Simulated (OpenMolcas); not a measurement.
**doublet AlH3O+ at 3 levels**

Aim: a comparison of 3 runs (UPBE0/STO-3G, USVWN5/STO-3G, ROMP2/STO-3G) of doublet AlH3O+. 

The results are computed with OpenMolcas 26.06.

1 further run of the same task is left out (set aside as unsound or not needed).

## 1. The molecule

The species is AlH3O+ (5 atoms), meant as a doublet with charge +1. SMILES of the parent species: `[H][Al]([H])[OH]`. Geometry: a GFN2-xTB relaxation, a rough one for these elements and not checked as a minimum. That shape belongs to the parent species and isn't relaxed for this state.

Bond lengths: Al1–O4 1.636 Å, Al1–H2 1.532 Å, Al1–H3 1.531 Å, O4–H5 0.949 Å. Angles: Al1–O4–H5 179.6°, H2–Al1–O4 120.0°, H3–Al1–O4 120.0°, H2–Al1–H3 120.0°.

## 2. A single-point energy at UPBE0/STO-3G (run 1)

mol.inp

```
* AlH3O Kohn-Sham DFT
>>> EXPORT MOLCAS_PRINT=2

&gateway
 baslib=$CurrDir
 coord
 5
 bohr
 Al     0.51357087     0.85249325    -0.20649037
 H      3.39957950     0.78845043    -0.41834757
 H     -0.90899606     3.34294441    -0.58923550
 O     -1.04964838    -1.73860473     0.42832532
 H     -1.95450594    -3.24528337     0.78574812
 basis=STO-3G
 group=NoSym

&seward
 gridinput
 Grid=UltraFine
 End of Grid

&scf
 uhf
 charge=1
 spin=2
 ksdft=PBE0
 thresholds=1e-10 1e-07 1e-07 1e-05
 prorbitals=1 1
```

The basis set STO-3G is read from a file made from the Basis Set Exchange's data (not shown).

Launch:

```
$ export MOLCAS_MEM=1860
$ pymolcas mol.inp > mol.log
```

The program printed:

```text
--- Start Module: gateway ---
[...]
--- Stop Module: gateway /rc=_RC_ALL_IS_WELL_ ---
--- Start Module: seward ---
[...]
      Basis functions           17
--- Stop Module: seward /rc=_RC_ALL_IS_WELL_ ---
--- Start Module: scf ---
[...]
       Convergence after  18 Iterations
[...]
::    Total KS-DFT energy                            -315.0186661621
[...]
      Total spin, S                                     0.5036659678
[...]
      Total electronic charge=   23.000000
      Total            charge=    1.000000
[...]
      Dipole Moment (debye):
      Origin of the operator (angstrom)=   -0.0275   -0.0450    0.0121
                   X= -6.9638E-01               Y= -1.1651E+00               Z=  2.7239E-01           Total=  1.3844E+00
      Center of Charge (angstrom)
[...]
--- Stop Module: scf /rc=_RC_ALL_IS_WELL_ ---
[...]
```

Wall time 6.6 s (1 thread of Arm Neoverse V2, shared host); peak memory 0.37 GiB.

## 3. The energy at USVWN5/STO-3G (run 2)

mol.inp

```
>>> EXPORT MOLCAS_PRINT=2

&GATEWAY
  BasLib=$CurrDir
  Coord
  5
  bohr
  Al     0.51357087     0.85249325    -0.20649037
  H      3.39957950     0.78845043    -0.41834757
  H     -0.90899606     3.34294441    -0.58923550
  O     -1.04964838    -1.73860473     0.42832532
  H     -1.95450594    -3.24528337     0.78574812
  Basis=STO-3G
  Group=NoSym

&SEWARD
  GridInput
  Grid=UltraFine
  End of Grid

&SCF
  UHF
  Charge=1
  Spin=2
  KSDFT=SVWN5
  Thresholds=1e-10 1e-07 1e-07 1e-05
  PrOrbitals=1 1
```

The basis set STO-3G is read from a file made from the Basis Set Exchange's data (not shown).

Launch:

```
$ export MOLCAS_MEM=1860
$ pymolcas mol.inp > mol.log
```

The program printed:

```text
--- Start Module: gateway ---
[...]
--- Stop Module: gateway /rc=_RC_ALL_IS_WELL_ ---
--- Start Module: seward ---
[...]
      Basis functions           17
--- Stop Module: seward /rc=_RC_ALL_IS_WELL_ ---
--- Start Module: scf ---
[...]
       Convergence after  18 Iterations
[...]
::    Total KS-DFT energy                            -313.5513996043
[...]
      Total spin, S                                     0.5016211426
[...]
      Total electronic charge=   23.000000
      Total            charge=    1.000000
[...]
      Dipole Moment (debye):
      Origin of the operator (angstrom)=   -0.0275   -0.0450    0.0121
                   X= -3.5229E-01               Y= -5.9431E-01               Z=  1.3311E-01           Total=  7.0359E-01
      Center of Charge (angstrom)
[...]
--- Stop Module: scf /rc=_RC_ALL_IS_WELL_ ---
[...]
```

Run time: 5.1 s. Hardware: 1 thread of Arm Neoverse V2, shared host; peak memory 0.37 GiB.

## 4. A single-point energy at ROMP2/STO-3G (run 3)

mol.inp

```
&gateway
  baslib = $CurrDir
  coord
  5
  bohr
  Al     0.51357087     0.85249325    -0.20649037
  H      3.39957950     0.78845043    -0.41834757
  H     -0.90899606     3.34294441    -0.58923550
  O     -1.04964838    -1.73860473     0.42832532
  H     -1.95450594    -3.24528337     0.78574812
  basis = STO-3G
  group = NoSym

&seward

&scf
  uhf
  charge = 1
  spin = 2
  thresholds = 1e-10 1e-07 1e-07 1e-05
  prorbitals = 1 1

&rasscf
  fileorb = $Project.UnaOrb
  spin = 2
  nactel = 1 0 0
  inactive = 11
  ras2 = 1
  outorbitals = Canonical
  orblisting = Nothing

&caspt2
  ipea = 0.0
  frozen = 6
```

The basis set STO-3G is read from a file made from the Basis Set Exchange's data (not shown).

Launch:

```
$ export MOLCAS_MEM=1860
$ pymolcas mol.inp > mol.log
```

The program printed:

```text
--- Start Module: gateway ---
[...]
--- Stop Module: gateway /rc=_RC_ALL_IS_WELL_ ---
[...]
      Basis functions           17
[...]
       Convergence after  33 Iterations
[...]
::    Total SCF energy                               -314.3836028796
[...]
      Total spin, S                                     0.5031796480
[...]
--- Start Module: rasscf ---
[...]
      Number of active orbitals                  1
[...]
      Spin quantum number                      0.5
[...]
      Active orbitals                            1
[...]
      Number of CSFs                             1
[...]
      Number of root(s) required                 1
[...]
      Convergence after  7 iterations
[...]
      printout of CI-coefficients larger than  0.05 for root  1
      energy=    -314.381404
      conf/sym  1     Coeff  Weight
             1  u   1.00000 1.00000
      Natural orbitals and occupation numbers for root  1
      sym 1:   1.000000
      ************************************************************************************************************************
      *                                                    Final results                                                     *
[...]
::    RASSCF root number  1 Total energy:   -314.38140352
[...]
      Total electronic charge=   23.000000
      Total            charge=    1.000000
[...]
      Dipole Moment (debye):
      Origin of the operator (angstrom)=   -0.0275   -0.0450    0.0121
                   X= -1.8439E+00               Y= -3.0662E+00               Z=  7.3667E-01           Total=  3.6530E+00
      Center of Charge (angstrom)
[...]
--- Stop Module: rasscf /rc=_RC_ALL_IS_WELL_ ---
--- Start Module: caspt2 ---
[...]
 ###    WARNING: User changed nr of frozen orbitals.                         ###
 ###############################################################################
[...]
      E2 (Variational):          -0.0516956468
      Total energy:            -314.4330991705
[...]
      Reference weight:           0.97485
[...]
::    CASPT2 Root  1     Total energy:   -314.43309917
[...]
--- Stop Module: caspt2 /rc=_RC_ALL_IS_WELL_ ---
[...]
```

Wall time 2.6 s (1 thread of Arm Neoverse V2, shared host); peak memory 0.37 GiB.

## 5. The series

```
run          level  integration grid  frozen core orbitals  energy (Eh)  HOMO energy (eV)  LUMO energy (eV)   ⟨S²⟩  wall time
  1   UPBE0/STO-3G         UltraFine                     –  -315.018666            -13.70            -10.03  0.757      6.6 s
  2  USVWN5/STO-3G         UltraFine                     –  -313.551400            -12.16            -11.03  0.753      5.1 s
  3   ROMP2/STO-3G                 –                     6  -314.433099                 –                 –      –      2.6 s
```

## 6. Results

```
           quantity          value
run 3: total energy  -314.43310 Eh
```

**Reading.** Totals of different functionals can't be ranked against each other. In runs 1, 2, 3 the basis is minimal, so the values are rough. All runs together took 14 s, the longest 6.6 s.
